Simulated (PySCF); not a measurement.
Homolysis of single bonds, series CF3-X. All species are isolated molecules in the gas phase. One relaxed conformer stands for each flexible species; it need not be the lowest. Strings in code marks are SMILES.

All values below come from PBE-D3(BJ)/def2-TZVP // B3LYP-D3(BJ)/def2-TZVP run with PySCF 2.14.0. 

| species | highest occupied spin orbital (eV) | dipole moment (D) |
|---|---|---|
| whole molecule (`FC(F)(F)F`) | – | 0.00 |
| whole molecule (`FC(F)(Br)F`) | – | 0.25 |
| radical fragment (`[BH2]`) | -4.92 | 0.51 |
| radical fragment (`[GeH3]`) | -5.24 | 0.05 |
| whole molecule (`FC(F)(F)[SeH]`) | – | 1.24 |
| radical fragment (`F[C](F)[SeH]` (F–C–Se–H torsion 177°)) | -5.00 | – |
